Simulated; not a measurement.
Program: an electronic-structure code.

The input (input.yaml):

```yaml
crystal:
  periodic: [false, false, false]
  atoms:
    - { symbol: B, position_ang: [-0.042802, -0.325116, -0.083506] }
    - { symbol: H, position_ang: [-0.040911, -1.04341, 0.892849] }
    - { symbol: C, position_ang: [1.281852, 0.08841, -0.796418] }
    - { symbol: H, position_ang: [2.18953, -0.434119, -0.421182] }
    - { symbol: H, position_ang: [1.158995, -0.113387, -1.866796] }
    - { symbol: H, position_ang: [1.511635, 1.154422, -0.802067] }
    - { symbol: "N", position_ang: [-1.194272, 0.134661, -0.671087] }
    - { symbol: H, position_ang: [-2.226187, -0.084357, -0.381941] }
    - { symbol: H, position_ang: [-1.151309, 0.535687, -1.630604] }
basis:
  gaussian: { orbitals: STO-3G }
hamiltonian:
  xc: b3lyp
  dispersion: d4
md:
  timestep: 0.25
  n_steps: 25
  ensemble: nvt_langevin
  temperature: 1500.0
  initial_velocities: maxwell_boltzmann
  seed: 550324
  temperature_schedule: [{ n_steps: 500, end_temperature: 100.0 }]
```

Command:

```bash
$ dft run input.yaml --threads 1 --pin off --max-ram 2048MiB --backend cpu --events-out ev --progress --plain --runs-dir out
```

Task: What happens when this is run?

Result: The input was rejected before any iteration.

```
Error: invalid value for `md.temperature_schedule`: takes 500 steps (the sum of its n_steps), more than the run's md.n_steps: 25 — raise that, or shorten the schedule
```

The B3LYP-D4/STO-3G dynamics run behind this (9 atoms in its input) lasted 0.03 s of wall time on one thread of Arm Neoverse V1. The host was shared with other jobs. The program was a development build.
